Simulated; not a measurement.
We consider anti-La2O3-type Mg₃Sb₂, described by r²SCAN+SOC (PAW).

Settings: plane-wave cutoff 560 eV, 12×12×6 k mesh (along the axes of the cell as run), Fermi–Dirac smearing 0.01 eV, PAW data made under PBE.

Cell (relaxed at this level):

```
CELL_PARAMETERS angstrom
      2.28350    -3.95515     0.00000
      2.28350     3.95515     0.00000
      0.00000     0.00000     7.24593
ATOMIC_POSITIONS crystal
  Mg 0.00000 0.00000 0.00000
  Mg 0.33333 0.66667 0.63368
  Mg 0.66667 0.33333 0.36632
  Sb 0.33333 0.66667 0.22880
  Sb 0.66667 0.33333 0.77120
```

Estimate the bulk modulus, band gap, smallest direct gap on the k points sampled and pressure derivative B′ of the bulk modulus that the calculation returns.


- bulk modulus = 45.8 GPa
- band gap = 0.49 eV (indirect)
- smallest direct gap on the k points sampled = 1.70 eV
- pressure derivative B′ of the bulk modulus = 4.2

Note: the bulk modulus comes from volumes at which shape and atoms were relaxed.

It cost very roughly 3 core-hours of CPU time.
